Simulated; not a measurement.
C4H5ClO can be A, `C=C(Cl)C(C)=O`, or B, `ClC1=CCOC1`.

Computed with an electronic-structure code on PBE0-D4/def2-TZVP structures; ΔE is electronic, products minus reactants. CCSD(T)/CBS adds triple-zeta CCSD(T) − MP2 to the extrapolated MP2 energy (def2 sets, frozen cores). DFT in def2-TZVPP. B3LYP here is the variant with VWN-RPA as its local correlation; programs differ in this. One conformer a species, not always the lowest.

(1) Which isomer does CCSD(T)/CBS put lower? Give the gap. (Best estimate.)

(2) Give E(B) − E(A) in kJ/mol with r2SCAN-D4, MP2/def2-TZVPP, PBE-D4, CCSD/def2-TZVPP, B2PLYP, ωB97M-V, B3LYP. (An estimate is asked.)

Largest T1 diagnostic: 0.013.

Answers

(1) Computed: A, by 35.7 kJ/mol.

(2) The calculation gave: r2SCAN-D4 40.5, MP2/def2-TZVPP 34.9, PBE-D4 38.2, CCSD/def2-TZVPP 33.1, B2PLYP 43.7, ωB97M-V 33.7, B3LYP 45.5. None reverses the order clearly.

From PBE to PBE0 (25 % exact exchange), in def2-TZVPP and without D4, E(B) − E(A) moves by −13.7 kJ/mol.

Wall-clock times of runs on species here (11 atoms): PBE-D4/def2-TZVPP single point (2 runs), 2.5 to 2.9 s each; CCSD(T)/def2-TZVPP single point (2 runs), 3.9 min each. They ran on 4 threads of Arm Neoverse V2. The hosts were shared, so the times are rough. The program was a development build.
